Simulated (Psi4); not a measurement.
# F2H2P2 (SMILES FP(F)P): TPSSh/6-311+G(d,p)

Aim: the vertical electron affinity of F2H2P2 at TPSSh/6-311+G**, from 2 runs. 

The calculation is run with Psi4 1.11.

### Step 1. Starting point

F2H2P2: 6 atoms, total charge 0, spin state singlet. SMILES: `FP(F)P`. The shape comes from GFN2-xTB, which is rough for such elements, and wasn't checked as a minimum.

Bond lengths: F1–P2 1.622 Å, P2–F3 1.622 Å, P2–P4 2.193 Å, P4–H5 1.398 Å, P4–H6 1.398 Å. Angles: F1–P2–F3 94.4°, F1–P2–P4 97.5°, F3–P2–P4 97.4°, P2–P4–H5 90.0°, P2–P4–H6 90.0°, H5–P4–H6 92.4°.

### Step 2. Energy and gradient at TPSSh/6-311+G(d,p)

f2h2p2.inp

```
memory 1600 mb

molecule {
  F
  P 1 r2
  F 2 r3 1 a3
  P 2 r4 1 a4 3 d4
  H 4 r5 2 a5 1 d5
  H 4 r6 5 a6 2 d6

  r2 = 1.621716
  r3 = 1.621936
  a3 = 94.44795
  r4 = 2.193341
  a4 = 97.49853
  d4 = -98.10531
  r5 = 1.398206
  a5 = 89.96082
  d5 = -87.3378
  r6 = 1.397938
  a6 = 92.44332
  d6 = 89.95818
  symmetry c1
}

set globals {
  basis 6-311+G**
  puream true
  e_convergence 1e-09
  d_convergence 1e-08
  scf_type pk
  dft_radial_points 99
  dft_spherical_points 590
}

E, wfn = gradient('tpssh', return_wfn=True)
oeprop(wfn, 'DIPOLE', 'QUADRUPOLE', 'WIBERG_LOWDIN_INDICES', title='TPSSH')
```

The run is started by

```sh
$ psi4 f2h2p2.inp f2h2p2.out -n 1
```

f2h2p2.out:

```text
Psi4 1.11 release

gradient() will perform analytic gradient computation.

   => Loading Basis Set <=

    Name: 6-311+G**
    Role: ORBITAL
    Keyword: BASIS

         ---------------------------------------------------------
                                   SCF
                              RKS Reference
                        1 Threads,   1525 MiB Core
         ---------------------------------------------------------

  ==> Geometry <==

    Molecular point group: c1
    Full point group: C1

    Geometry (in Angstrom), charge = 0, multiplicity = 1:

       Center              X                  Y                   Z               Mass
    ------------   -----------------  -----------------  -----------------  -----------------
         F            0.692888737495     0.188631823107    -1.448648595052    18.998403162730
         P            0.692888737495     0.188631823107     0.173067404948    30.973761998420
         F            0.692888737495    -1.428419226878     0.298854088819    18.998403162730
         P           -1.459972470587     0.495232910797     0.459300062145    30.973761998420
         H           -1.270500027394     1.879038660647     0.394787595212     1.007825032230
         H           -1.277650792364     0.474660989564     1.845145022287     1.007825032230

  Running in c1 symmetry.

[... 127 lines left out ...]
                        Total Energy        Delta E     RMS |[F,P]|
[... 3 lines left out ...]
   @RKS iter   2:  -883.46835982952825    1.42565e-01   7.96449e-03 DIIS/ADIIS
[... 2 lines left out ...]
   @RKS iter   5:  -883.73359306864552   -4.10636e-04   9.56503e-05 DIIS
[... 2 lines left out ...]
   @RKS iter   8:  -883.73367066166884   -8.34149e-08   8.42332e-07 DIIS
[... 2 lines left out ...]
   @RKS iter  11:  -883.73367066806350   -1.09253e-10   1.79400e-08 DIIS
[... 29 lines left out ...]
    Final Occupation by Irrep:
[... 10 lines left out ...]
    One-Electron Energy =               -1687.7251528448355202
[... 2 lines left out ...]
    Empirical Dispersion Energy =           0.0000000000000000
[... 16 lines left out ...]
 Dipole X            :          2.7334296           -2.9903207           -0.2568911
[... 97 lines left out ...]
    Weights Tolerance      =       1.00E-15
[... 26 lines left out ...]
 Dipole Z            :         -1.9236087            2.6027086            0.6790999
[... 2 lines left out ...]
 L = 2.  Multiply by 1.3450342976 to convert [e a0^2] to [Debye ang]
 Quadrupole XX       :       -211.1094646          182.3474428          -28.7620218
 Quadrupole XY       :         69.4062331          -70.0284580           -0.6222249
 Quadrupole XZ       :         64.6887325          -65.3107779           -0.6220454
[... 5 lines of this table left out ...]
 Traceless ZZ        :         28.7768865          -28.5501522            0.2267343

 ------------------------------------------------------------------------------------

  Wiberg Bond Indices using Orthogonal Lowdin Orbitals:

  Irrep: 1 Size: 6 x 6

                 1                   2                   3                   4                   5

    1     0.00000000000000     1.25364034767128     0.14435253466685     0.12603045979524     0.00640613096238
    2     1.25364034767128     0.00000000000000     1.25283741893137     1.30336276307547     0.07262168706095
    3     0.14435253466685     1.25283741893137     0.00000000000000     0.12537626469802     0.01296623140342
    4     0.12603045979524     1.30336276307547     0.12537626469802     0.00000000000000     0.98585827993744
    5     0.00640613096238     0.07262168706095     0.01296623140342     0.98585827993744     0.00000000000000
    6     0.01289691763851     0.07253495003468     0.00680224843813     0.98552799073257     0.02070811129482

                 6

    1     0.01289691763851
    2     0.07253495003468
    3     0.00680224843813
    4     0.98552799073257
    5     0.02070811129482
    6     0.00000000000000

  Atomic Valences:

 #  #
 Irrep: 1
      1:    1.543326390734256
      2:    3.954997166773746
      3:    1.542334698137791
      4:    3.526155758238739
      5:    1.098560440659008
      6:    1.098470218138702

    Psi4 run time: 0:01:09.48
```

Run time: 71 s. Hardware: 1 thread of Intel Xeon Platinum 8259CL at 2.50GHz (Skylake/Cascade Lake), shared host; peak memory 0.68 GiB.

### Step 3. The doublet anion

job.json

```json
{
 "schema_name": "qcschema_input",
 "schema_version": 1,
 "molecule": {
  "schema_name": "qcschema_molecule",
  "schema_version": 2,
  "symbols": ["F", "P", "F", "P", "H", "H"],
  "geometry": [3.04844949, -2.25196773, 0.33691927, 0.39315752, -1.21445139, 1.46153308, -1.2585765, -3.55260953, 0.36649348, -0.45015166, 1.49740008, -1.55743668, 0.94981414, 3.3437003, -0.28754073, -2.682693, 2.17792826, -0.31996843],
  "molecular_charge": -1,
  "molecular_multiplicity": 2,
  "fix_symmetry": "c1",
  "fix_com": true,
  "fix_orientation": true
 },
 "driver": "gradient",
 "model": {
  "method": "tpssh",
  "basis": "6-311+G**"
 },
 "keywords": {
  "reference": "uks",
  "puream": true,
  "e_convergence": 1e-09,
  "d_convergence": 1e-08,
  "scf_type": "pk",
  "dft_radial_points": 99,
  "dft_spherical_points": 590,
  "maxiter": 200,
  "scf_properties": ["WIBERG_LOWDIN_INDICES", "LOWDIN_CHARGES", "QUADRUPOLE"]
 }
}
```

The run is started by

```sh
$ psi4 --qcschema job.json -n 1 --memory 1600MB
```

stdout, shortened:

```text
[...]
  Running in c1 symmetry.
[...]
   @UKS iter   4:  -883.70648676837811   -3.67190e-02   6.18059e-04 ADIIS/DIIS
[...]
   @UKS iter  20:  -883.71003318520945   -1.78215e-09   2.79694e-08 DIIS
[...]
  -Total Gradient:
     Atom            X                  Y                   Z
    ------   -----------------  -----------------  -----------------
       1       -0.032663305730     0.031782586308     0.025976737974
       2        0.015872952524    -0.055915872676    -0.064775129873
       3        0.010256088439     0.045577422298     0.025335264250
       4       -0.000176811594    -0.001268959751     0.010335949997
       5       -0.004258437388    -0.012446207224     0.001364148765
       6        0.010985049497    -0.007809931154     0.001710005968
[...]
```

The result, in JSON:

```text
{
 "driver": "gradient",
 "model": {
  "method": "tpssh",
  "basis": "6-311+G**"
 },
 "success": true,
 "return_result": [-0.03266330573033771, 0.03178258630829508, 0.025976737974085652, 0.015872952524007798, -0.05591587267578305, -0.06477512987289209, 0.010256088439362973, 0.04557742229781461, 0.025335264250435523, -0.00017681159367868848, -0.0012689597514886214, 0.010335949996675808, -0.004258437387918271, -0.012446207224311431, 0.0013641487645900258, 0.010985049497305388, -0.007809931154290864, 0.0017100059681430524],
 "properties": {
  "calcinfo_nbasis": 116,
  "calcinfo_nmo": 116,
  "calcinfo_nalpha": 26,
  "calcinfo_nbeta": 25,
  "calcinfo_natom": 6,
  "nuclear_repulsion_energy": 232.99479464767109,
  "return_energy": -883.7100331856107,
  "return_gradient": [-0.03266330573033771, 0.03178258630829508, 0.025976737974085652, 0.015872952524007798, -0.05591587267578305, -0.06477512987289209, 0.010256088439362973, 0.04557742229781461, 0.025335264250435523, -0.00017681159367868848, -0.0012689597514886214, 0.010335949996675808, -0.004258437387918271, -0.012446207224311431, 0.0013641487645900258, 0.010985049497305388, -0.007809931154290864, 0.0017100059681430524],
  "scf_one_electron_energy": -1697.9947342550784,
  "scf_two_electron_energy": 643.1514730870407,
  "scf_xc_energy": -61.86156666524414,
  "scf_dipole_moment": [-0.522252399950343, 1.3949451500775822, -1.0255197681091408],
  "scf_total_energy": -883.7100331856107,
  "scf_total_gradient": [-0.03266330573033771, 0.03178258630829508, 0.025976737974085652, 0.015872952524007798, -0.05591587267578305, -0.06477512987289209, 0.010256088439362973, 0.04557742229781461, 0.025335264250435523, -0.00017681159367868848, -0.0012689597514886214, 0.010335949996675808, -0.004258437387918271, -0.012446207224311431, 0.0013641487645900258, 0.010985049497305388, -0.007809931154290864, 0.0017100059681430524],
  "scf_iterations": 22
 }
}
```

Run time: 2.8 min. Hardware: 1 thread of Intel Xeon Platinum 8259CL at 2.50GHz (Skylake/Cascade Lake), shared host; peak memory 0.69 GiB.

### Step 4. Outcome

Level: TPSSh/6-311+G**.

| quantity | value |
| --- | --- |
| singlet F2H2P2: total energy | -883.73367 Eh |
| singlet F2H2P2: dipole moment | 2.61 D |
| singlet F2H2P2: HOMO energy | -6.98 eV |
| singlet F2H2P2: LUMO energy | -1.65 eV |
| singlet F2H2P2: HOMO–LUMO gap | 5.33 eV |
| singlet F2H2P2: largest force on an atom | 0.955 eV/Å |
| doublet anion: total energy | -883.71003 Eh |
| doublet anion: HOMO energy (highest over α and β) | 2.69 eV |
| doublet anion: LUMO energy (lowest over α and β) | 3.24 eV |
| doublet anion: ⟨S²⟩ | 0.752 |
| doublet anion: largest force on an atom | 4.475 eV/Å |
| vertical electron affinity (to the doublet anion) | -0.643 eV |

What this shows: The anion lies 0.64 eV (14.8 kcal/mol) above the neutral: the electron isn't bound at this level, and such a value depends on the basis. The largest force (singlet F2H2P2) is 0.96 eV/Å: the shape isn't a stationary point for this species at this level. The HOMO of this anion lies above zero, so its frontier levels hang on the basis. The HOMO (doublet anion) lies at positive energy, 2.69 eV: either the electron is unbound or self-interaction and a compact basis push the level up; values depend on the basis.
